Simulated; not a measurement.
# Smallest direct gap on the k points sampled of rock-salt BaO at several levels of theory

No measured value is used here.

| level (code) | value (eV) | cell (Å³/atom) |
|---|---|---|
| LDA+SOC | 1.86 | 21.25 |
| PBEsol+SOC | [?] | 21.25 |
| RPBE | 2.16 | 21.25 |
| PBE-D3(BJ) | 2.02 | 21.12 |
| PBE-D4 | 2.03 | 21.19 |
| rVV10 | 1.97 | 21.65 |
| HSE06+SOC | 3.27 | 21.25 |
| LC-ωPBE | [?] | 21.10 |
| PBE0-D3(BJ) | 3.93 | 20.57 |
| Hartree–Fock | [?] | 21.25 |
| G0W0@PBE | [?] | 21.25 |
| G0W0@PBEsol | 3.69 | 21.06 |

Task: Fill in the missing entries.

Result: 
- PBEsol+SOC, value (eV): 1.89
- LC-ωPBE, value (eV): 8.52
- Hartree–Fock, value (eV): 10.66
- G0W0@PBE, value (eV): 3.63

Computed values are for a static lattice. Spin–orbit coupling is included only where a level's name says +SOC; with heavier elements it mostly lowers gaps and can invert bands.  Values are at one published cell (21.25 Å³/atom) unless named here: G0W0@PBEsol at another published cell, slightly smaller; PBE-D3(BJ) at the level's own equilibrium cell; PBE-D4 at the level's own relaxed cell; rVV10 at the level's own relaxed cell; LC-ωPBE at the level's own equilibrium cell; PBE0-D3(BJ) at the level's own relaxed cell. Cutoffs and k meshes differ between the levels. The program's density-functional and Hartree–Fock values are scalar-relativistic unless marked +SOC, with PAW data made under PBE.
